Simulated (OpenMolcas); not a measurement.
# One shape, several levels: doublet AlH2F+

Wanted: a comparison of 6 runs (U-r2SCAN/STO-3G, UB3LYP/STO-3G, UPBE/STO-3G, UPBE0/STO-3G, ROMP2/STO-3G, ROCCSD(T)/STO-3G) of doublet AlH2F+. 

The results are computed with OpenMolcas 26.06.

1 further run of the same task is left out (set aside as unsound or not needed).

## 1. The structure to begin with

AlH2F+: 4 atoms, total charge +1, spin state doublet. As SMILES of the parent species, `[F][AlH2]`. The shape comes from GFN2-xTB, which is rough for such elements, and wasn't checked as a minimum. That shape belongs to the parent species and isn't relaxed for this state.

Bond lengths: F1–Al2 1.641 Å, Al2–H3 1.528 Å, Al2–H4 1.528 Å. Angles: F1–Al2–H3 119.2°, F1–Al2–H4 119.2°, H3–Al2–H4 121.7°.

## 2. The energy at U-r2SCAN/STO-3G (run 1)

File geom.xyz:

```xyz
4

F     -0.346380    -0.014980     1.565240
Al     0.008310     0.000330    -0.037310
H     -0.387000    -1.197700    -0.898540
H      0.725070     1.212360    -0.629380
```

File mol.inp:

```
* AlFH2 Kohn-Sham DFT
>>> EXPORT MOLCAS_PRINT=2

&GATEWAY
  BASLIB = $CurrDir
  COORD = geom.xyz
  BASIS = STO-3G
  GROUP = NoSym

&SEWARD
  GRIDINPUT
  Grid=UltraFine
  End of Grid

&SCF
  UHF
  CHARGE = 1
  SPIN = 2
  KSDFT = 2
  1.0 MGGA_X_R2SCAN
  1.0 MGGA_C_R2SCAN
  THRESHOLDS = 1e-10 1e-07 1e-07 1e-05
  PRORBITALS = 1 1
```

The basis set STO-3G is read from a file made from the Basis Set Exchange's data (not shown).

Run with:

```sh
export MOLCAS_MEM=1860
pymolcas mol.inp > mol.log
```

The program printed:

```text
--- Start Module: gateway ---
[...]
--- Stop Module: gateway /rc=_RC_ALL_IS_WELL_ ---
--- Start Module: seward ---
[...]
      Basis functions           16
--- Stop Module: seward /rc=_RC_ALL_IS_WELL_ ---
--- Start Module: scf ---
[...]
       Convergence after  18 Iterations
[...]
::    Total KS-DFT energy                            -338.7698010055
[...]
      Total spin, S                                     0.5049915336
[...]
      Total electronic charge=   23.000000
      Total            charge=    1.000000
[...]
      Dipole Moment (debye):
      Origin of the operator (angstrom)=   -0.1253   -0.0054    0.5665
                   X=  5.0837E-01               Y=  2.1882E-02               Z= -2.2960E+00           Total=  2.3517E+00
      Center of Charge (angstrom)
[...]
--- Stop Module: scf /rc=_RC_ALL_IS_WELL_ ---
[...]
```

Wall time 9.6 s (1 thread of Arm Neoverse V1, shared host); peak memory 0.37 GiB.

## 3. A single-point energy at UB3LYP/STO-3G (run 2)

geom.xyz is that of step 2.

File mol.inp:

```
&gateway
 baslib
 $CurrDir
 coord
 geom.xyz
 basis
 STO-3G
 group
 NoSym

&seward
 gridinput
 Grid=UltraFine
 End of Grid

&scf
 uhf
 charge
 1
 spin
 2
 ksdft
 B3LYP
 thresholds
 1e-10 1e-07 1e-07 1e-05
 prorbitals
 1 1
```

The basis set STO-3G is read from a file made from the Basis Set Exchange's data (not shown).

Run with:

```sh
export MOLCAS_MEM=1860
pymolcas mol.inp > mol.log
```

The program printed:

```text
--- Start Module: gateway ---
[...]
--- Stop Module: gateway /rc=_RC_ALL_IS_WELL_ ---
--- Start Module: seward ---
[...]
      Basis functions           16
--- Stop Module: seward /rc=_RC_ALL_IS_WELL_ ---
--- Start Module: scf ---
[...]
       Convergence after  17 Iterations
[...]
::    Total KS-DFT energy                            -338.8177301780
[...]
      Total spin, S                                     0.5045500061
[...]
      Total electronic charge=   23.000000
      Total            charge=    1.000000
[...]
      Dipole Moment (debye):
      Origin of the operator (angstrom)=   -0.1253   -0.0054    0.5665
                   X=  4.8066E-01               Y=  2.0684E-02               Z= -2.1708E+00           Total=  2.2234E+00
      Center of Charge (angstrom)
[...]
--- Stop Module: scf /rc=_RC_ALL_IS_WELL_ ---
[...]
```

Run time: 7.8 s. Hardware: 1 thread of Arm Neoverse V1, shared host; peak memory 0.37 GiB.

Runs 3 to 5 aren't shown in full; the table further down has their settings and results.

## 4. A single-point energy at ROCCSD(T)/STO-3G (run 6)

geom.xyz is that of step 3.

File mol.input:

```
&gateway
baslib=$CurrDir
coord=geom.xyz
basis=STO-3G
group=NoSym
&seward
&scf
uhf
charge=1
spin=2
thresholds=1e-10 1e-07 1e-07 1e-05
prorbitals=1 1
&rasscf
fileorb=$Project.UnaOrb
spin=2
nactel=1 0 0
inactive=11
ras2=1
outorbitals=Canonical
orblisting=Nothing
&motra
jobiph
frozen=6
&ccsdt
cct
triples=3
iterations=80
accuracy=1e-08
extrapolation=5 4
```

The basis set STO-3G is read from a file made from the Basis Set Exchange's data (not shown).

Run with:

```sh
export MOLCAS_MEM=1860
pymolcas mol.input > mol.log
```

The program printed:

```text
--- Start Module: gateway ---
[...]
--- Stop Module: gateway /rc=_RC_ALL_IS_WELL_ ---
[...]
      Basis functions           16
[...]
       Convergence after  35 Iterations
[...]
::    Total SCF energy                               -337.9670785016
[...]
      Total spin, S                                     0.5020385241
[...]
      Number of active orbitals                  1
[...]
      Spin quantum number                      0.5
[...]
      Active orbitals                            1
[...]
      Number of CSFs                             1
[...]
      Number of root(s) required                 1
[...]
      Convergence after  8 iterations
[...]
      printout of CI-coefficients larger than  0.05 for root  1
      energy=    -337.966103
      conf/sym  1     Coeff  Weight
             1  u   1.00000 1.00000
      Natural orbitals and occupation numbers for root  1
      sym 1:   1.000000
      ************************************************************************************************************************
      *                                                    Final results                                                     *
[...]
::    RASSCF root number  1 Total energy:   -337.96610322
[...]
      Total electronic charge=   23.000000
      Total            charge=    1.000000
[...]
      Dipole Moment (debye):
      Origin of the operator (angstrom)=   -0.1253   -0.0054    0.5665
                   X= -1.4456E-01               Y= -6.4222E-03               Z=  6.5469E-01           Total=  6.7049E-01
      Center of Charge (angstrom)
[...]
--- Start Module: motra ---
[...]
      *** WARNING: Default frozen orbitals is overwritten by user input.
      *** Default values:   3
[...]
--- Stop Module: motra /rc=_RC_ALL_IS_WELL_ ---
--- Start Module: ccsdt ---
[...]
      Convergence after                    28  Iterations
      Total energy (diff) :    -338.02692278      -0.00000001
[...]
 METHOD                       : CCSD+T(CCSD)+<T3(1)WT1>+<T3(1)UT2> = CCSD(T)
[...]
       CCSD     =      -338.0269227777742
[...]
--- Stop Module: ccsdt /rc=_RC_ALL_IS_WELL_ ---
[...]
```

Wall time 3.6 s (1 thread of Arm Neoverse V1, shared host); peak memory 0.37 GiB.

## 5. Overview of the runs

| run | level | integration grid | frozen core orbitals | energy (Eh) | HOMO energy (eV) | LUMO energy (eV) | ⟨S²⟩ | wall time |
| --- | --- | --- | --- | --- | --- | --- | --- | --- |
| 1 | U-r2SCAN/STO-3G | UltraFine | – | -338.769801 | -14.28 | -12.35 | 0.760 | 9.6 s |
| 2 | UB3LYP/STO-3G | UltraFine | – | -338.817730 | -14.94 | -11.80 | 0.759 | 7.8 s |
| 3 | UPBE/STO-3G | UltraFine | – | -338.577097 | -13.76 | -12.37 | 0.755 | 8.1 s |
| 4 | UPBE0/STO-3G | UltraFine | – | -338.618980 | -15.02 | -11.54 | 0.760 | 7.2 s |
| 5 | ROMP2/STO-3G | – | 6 | -338.002124 | – | – | – | 3.6 s |
| 6 | ROCCSD(T)/STO-3G | – | 6 | -338.028922 | – | – | – | 3.6 s |

## 6. Summary of results

```
             quantity          value
  run 6: total energy  -338.02892 Eh
run 6: (T) correction      -2.00 mEh
```

**Reading.** Totals of different functionals can't be ranked against each other. In runs 1, 2, 3, 4, 5, 6 the basis is minimal, so the values are rough. All runs together took 40 s, the longest 9.6 s.
